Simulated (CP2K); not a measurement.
# AM1 run of C2H6O (ethanol)

Aim: the vertical singlet–triplet gap of C2H6O (ethanol) at AM1, from 2 runs. 

The calculation is run with CP2K 2026.2.

6 further runs of the same task are left out: 3 that didn't finish, 3 set aside as unsound or not needed.

## 1. The structure to begin with

C2H6O has 9 atoms, charge 0, and is taken as a singlet. SMILES: `CCO`. Geometry: relaxed at PBE0-D4/def2-TZVP. This is one conformer, not always the lowest.

Bond lengths: C1–C2 1.513 Å, C2–O3 1.413 Å, C1–H4 1.093 Å, C1–H5 1.092 Å, C1–H6 1.095 Å, C2–H7 1.093 Å, C2–H8 1.099 Å, O3–H9 0.961 Å. Some angles: C1–C2–O3 112.9°, C1–C2–H7 110.3°, C1–C2–H8 110.2°, O3–C2–H7 105.5°, O3–C2–H8 110.8°, C2–C1–H4 110.8°, C2–C1–H5 110.6°, C2–C1–H6 111.1°, C2–O3–H9 108.2°, H7–C2–H8 107.0°.

## 2. A single-point energy at AM1

The input, run.inp:

```
&GLOBAL
  PROJECT run
  RUN_TYPE ENERGY
  PRINT_LEVEL MEDIUM
&END GLOBAL

&FORCE_EVAL
  METHOD QS
  &DFT
    &QS
      METHOD AM1
      EPS_DEFAULT 1.0E-10
      &SE
        &COULOMB
          CUTOFF [angstrom] 50
          RC_RANGE [angstrom] 0
        &END COULOMB
        &EXCHANGE
          CUTOFF [angstrom] 50
          RC_RANGE [angstrom] 0
        &END EXCHANGE
      &END SE
    &END QS
    &POISSON
      PERIODIC NONE
      POISSON_SOLVER ANALYTIC
    &END POISSON
    &SCF
      SCF_GUESS ATOMIC
      EPS_SCF 1.0E-06
      MAX_SCF 80
      &DIAGONALIZATION
        ALGORITHM STANDARD
      &END DIAGONALIZATION
      &MIXING
        METHOD DIRECT_P_MIXING
        ALPHA 0.4
      &END MIXING
    &END SCF
    &PRINT
      &MOMENTS
        PERIODIC F
        REFERENCE COM
        MAX_MOMENT 1
      &END MOMENTS
      &MO ON
        ENERGIES T
        OCCUPATION_NUMBERS T
        NDIGITS 6
        &EACH
          QS_SCF 0
        &END EACH
        ADD_LAST NUMERIC
      &END MO
      &HIRSHFELD OFF
      &END HIRSHFELD
    &END PRINT
  &END DFT
  &SUBSYS
    &CELL
      ABC 18.4 18.8 19.1
      PERIODIC NONE
    &END CELL
    &COORD
      C      8.651850     9.989950     8.850550
      C      9.495650     8.818350     9.303650
      O     10.393750     9.156950    10.340550
      H      8.006250     9.703750     8.016050
      H      9.285850    10.819250     8.529950
      H      8.006650    10.346450     9.659750
      H     10.120550     8.461750     8.481450
      H      8.850450     7.980750     9.604550
      H      9.883250     9.487950    11.083950
    &END COORD
  &END SUBSYS
&END FORCE_EVAL
```

The run is started by

```bash
OMP_NUM_THREADS=1 cp2k.psmp run.inp > run.out
```

The log of the run:

```text
CP2K| version string:                                       CP2K version 2026.2
[...]
 GLOBAL| Method name                                                        CP2K
[...]
 GLOBAL| Run type                                                         ENERGY
[...]
                             - Atoms:                                          9
[...]
                             - Spherical basis functions:                     18
[...]
 Number of electrons:                                                         20
[...]
     1 P_Mix/Diag. 0.40E+00    0.0     0.64320832       -18.5702546544 -1.86E+01
[...]
    14 DIIS/Diag.  0.35E-06    0.0     0.00000082       -24.2467710168 -1.82E-11
  *** SCF run converged in    14 steps ***
  Core-core repulsion energy [eV]:                           1134.94035245658301
  Core Hamiltonian energy [eV]:                             -1047.34526023741432
  Two-electron integral energy [eV]:                        -1494.76657127754652
  Electronic energy [eV]:                                   -1794.72854587618781
  Total energy [eV]:                                         -659.78819341960457
  Atomic reference energy [eV]:                               657.06951313287675
  Heat of formation [kcal/mol]:                               -62.69426175898086
[...]
 SE_DIPOLE| Moment [Debye]          1.65478809      -0.17483067       0.15347149
 SE_DIPOLE| Derivative [a.u.]       0.00000000       0.00000000       0.00000000
 ENERGY| Total FORCE_EVAL ( QS ) energy [hartree]            -24.246771016779270
[...]
```

It took 0.2 s on 1 thread of Arm Neoverse V2, shared host.

## 3. The triplet

The input, qs.inp:

```
&FORCE_EVAL
 METHOD QS
 &DFT
  MULTIPLICITY 3
  SPIN_POLARIZED T
  &QS
   METHOD AM1
   EPS_DEFAULT 1.0E-10
   &SE
    &COULOMB
     CUTOFF [angstrom] 50
     RC_RANGE [angstrom] 0
    &END COULOMB
    &EXCHANGE
     CUTOFF [angstrom] 50
     RC_RANGE [angstrom] 0
    &END EXCHANGE
   &END SE
  &END QS
  ! cluster boundary conditions
  &POISSON
   PERIODIC NONE
   POISSON_SOLVER ANALYTIC
  &END POISSON
  &SCF
   SCF_GUESS ATOMIC
   EPS_SCF 1.0E-06
   MAX_SCF 80
   &DIAGONALIZATION
    ALGORITHM STANDARD
   &END DIAGONALIZATION
   &MIXING
    METHOD DIRECT_P_MIXING
    ALPHA 0.4
   &END MIXING
  &END SCF
  ! extra output
  &PRINT
   &MOMENTS
    PERIODIC F
    REFERENCE COM
    MAX_MOMENT 1
   &END MOMENTS
   &MO ON
    ENERGIES T
    OCCUPATION_NUMBERS T
    NDIGITS 6
    &EACH
     QS_SCF 0
    &END EACH
    ADD_LAST NUMERIC
   &END MO
   &HIRSHFELD OFF
   &END HIRSHFELD
  &END PRINT
 &END DFT
 &SUBSYS
  &CELL
   ABC 18.4 18.8 19.1
   PERIODIC NONE
  &END CELL
  &COORD
   C      8.651850     9.989950     8.850550
   C      9.495650     8.818350     9.303650
   O     10.393750     9.156950    10.340550
   H      8.006250     9.703750     8.016050
   H      9.285850    10.819250     8.529950
   H      8.006650    10.346450     9.659750
   H     10.120550     8.461750     8.481450
   H      8.850450     7.980750     9.604550
   H      9.883250     9.487950    11.083950
  &END COORD
 &END SUBSYS
&END FORCE_EVAL
&GLOBAL
 PROJECT_NAME qs
 RUN_TYPE ENERGY
 PRINT_LEVEL MEDIUM
&END GLOBAL
```

The run is started by

```bash
OMP_NUM_THREADS=1 cp2k.psmp -i qs.inp > qs.out 2>&1
```

The log of the run:

```text
CP2K| version string:                                       CP2K version 2026.2
[...]
 GLOBAL| Method name                                                        CP2K
[...]
 GLOBAL| Run type                                                         ENERGY
[...]
                             - Atoms:                                          9
[...]
                             - Spherical basis functions:                     18
[...]
 Number of electrons:                                                         11
[...]
     1 P_Mix/Diag. 0.40E+00    0.0     0.37685581       -18.5702546544 -1.86E+01
[...]
    27 DIIS/Diag.  0.19E-06    0.0     0.00000086       -24.0721475958 -6.45E-12
  *** SCF run converged in    27 steps ***
  Core-core repulsion energy [eV]:                           1134.94035245658301
  Core Hamiltonian energy [eV]:                             -1021.81030014638691
  Two-electron integral energy [eV]:                        -1536.33300158251359
  Electronic energy [eV]:                                   -1789.97680093764347
  Total energy [eV]:                                         -655.03644848106057
  Atomic reference energy [eV]:                               657.06951313287675
  Heat of formation [kcal/mol]:                                46.88358836312898
[...]
 SE_DIPOLE| Moment [Debye]          0.54130513      -0.12251263      -0.33948195
 SE_DIPOLE| Derivative [a.u.]       0.00000000       0.00000000       0.00000000
 ENERGY| Total FORCE_EVAL ( QS ) energy [hartree]            -24.072147595802498
[...]
```

Run time: 0.22 s. Hardware: 1 thread of Arm Neoverse V2, shared host.

## 4. Results

Level: AM1.

```
                                        quantity           value
                           singlet: total energy    -24.24677 Eh
                          singlet: dipole moment          1.67 D
                            singlet: HOMO energy       -11.11 eV
                      singlet: heat of formation  -62.7 kcal/mol
                           triplet: total energy    -24.07215 Eh
                          triplet: dipole moment          0.65 D
     triplet: HOMO energy (highest over α and β)        -6.55 eV
                      triplet: heat of formation   46.9 kcal/mol
vertical energy of the triplet above the singlet        4.752 eV
```

**Reading.** At this shape the triplet lies 4.75 eV (110 kcal/mol) above the singlet.
